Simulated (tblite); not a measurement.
C5H5O (doublet state).
Z-matrix (Å and degrees, GFN2-xTB geometry), rows numbered from 1:
```
C 
C   1  1.2907
C   2  1.4443  1  146.82
C   3  1.5376  2  110.29  1     3.34
C   4  1.2911  3  121.57  2  -103.90
O   5  1.1687  4  176.07  3   -38.53
H   1  1.0807  2  121.76  3  -179.63
H   1  1.0910  2  124.30  3     0.85
H   3  1.0935  2  110.23  1   122.99
H   3  1.0923  2  110.02  1  -117.58
H   4  1.0737  3  116.21  2    69.86
```

Level: GFN2-xTB in tblite, geometry and Hessian alike; calculated harmonic values, unscaled, isolated species. This tight-binding method is rough: wavenumbers can miss measured ones by several per cent, in bad cases by 10 to 20. One conformer, not necessarily the lowest. Open shells enter through the occupations alone, without spin polarisation, and single modes of such species can be off by tens of per cent.

Harmonic wavenumbers (cm⁻¹): 47.1, 144.1, 162.4, 185.7, 382.0, 416.3, 444.7, 555.5, 604.4, 841.0, 883.8, 929.2, 940.7, 975.5, 1091.5, 1149.5, 1247.5, 1360.9, 1369.0, 1427.7, 1833.4, 2255.1, 2876.0, 2940.6, 2967.2, 3041.2, 3126.6.

A = 8961, B = 1923, C = 1738 MHz; mass 81.034 u (most abundant isotopes); point group C1, symmetry number 1; spin multiplicity 2.

Problem. Zero-point energy?

Solution. ½Σν̃ = 17099 cm⁻¹ = 48.89 kcal/mol.

Problem. Entropy at 500 K, 1 bar (ideal gas, RRHO, classical rotation)?

Solution. Translation 41.69, rotation 28.32, vibration 28.53, spin (R ln 2) 1.38: S = 99.9 cal/(mol K).

Problem. And Cp and H(500 K) − H(0)?

Solution. Cp = 34.91 cal/(mol K), of which vibrations give 26.97 (their classical limit is 27 R = 53.7); H(500 K) − H(0) = 11.21 kcal/mol without the zero-point energy, 7.24 from vibrations.

Problem. What must be added to the electronic energy to get the Gibbs energy at 500 K and 1 bar?

Solution. ZPE + [H(500 K) − H(0)] − T·S = 48.89 + 11.21 − 49.96 = 10.14 kcal/mol.

Problem. How do the functions run with temperature in this model?

Solution. 
```
 T (K)  S (cal/(mol K))  Cp (cal/(mol K))  H − H(0) (kcal/mol)  G − H(0) (kcal/mol)  ln q(vib)
   150             70.0              17.2                 1.88                -8.61       1.79
   250             80.1              22.9                 3.89               -16.13       3.33
298.15             84.4              25.5                 5.05               -20.09       4.06
   400             92.6              30.7                 7.92               -29.11       5.60
   600            106.6              38.4                14.88               -49.07       8.51
   900            123.7              45.9                27.61               -83.72      12.54
```

q(vib) and H(0) count from the zero-point level.

Hindered rotation and anharmonicity are outside this model. Other conformers, if any are populated, would add a mixing term that is left out. The structure is chiral; the term R ln 2 for an equal mix with its mirror image is left out.

Run time: the GFN2-xTB harmonic vibrations run behind this (11 atoms in its input) needed 0.2 s (wall time) on one thread of AMD EPYC 7B13. The host was shared with other jobs.
